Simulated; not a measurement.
Input:

Input:
```yaml
crystal:
  periodic: [false, false, false]
  atoms:
    - {symbol: C, position_ang: [-0.00019564, 0.15550613, 0.00202606]}
    - {symbol: O, position_ang: [0.17957592, 1.34436533, 0.02150869]}
    - {symbol: O, position_ang: [-1.24075127, -0.39145260, -0.00806867]}
    - {symbol: H, position_ang: [-1.87281039, 0.34435362, 0.00369323]}
    - {symbol: C, position_ang: [1.06723178, -0.89990501, -0.01278463]}
    - {symbol: H, position_ang: [2.04521103, -0.42828240, -0.01861809]}
    - {symbol: H, position_ang: [0.96507153, -1.53966993, 0.86487500]}
    - {symbol: H, position_ang: [0.94971371, -1.53330981, -0.89291883]}
basis:
  gaussian:
    orbitals: aug-cc-pVDZ
magnetization: {spin_polarized: true, initial_magnetization: 2}
correlation: {method: ccsd_t, electrons: outside_noble_gas}
```

**Question.** Predict the final energy.

**Answer.** -228.36187 Eh (CCSD(T)/aug-cc-pVDZ). The basis has 128 functions.

This state (charge 0, triplet) is run at the relaxed geometry of the species with charge 0 and multiplicity 1, and is a spin state other than that species' own.
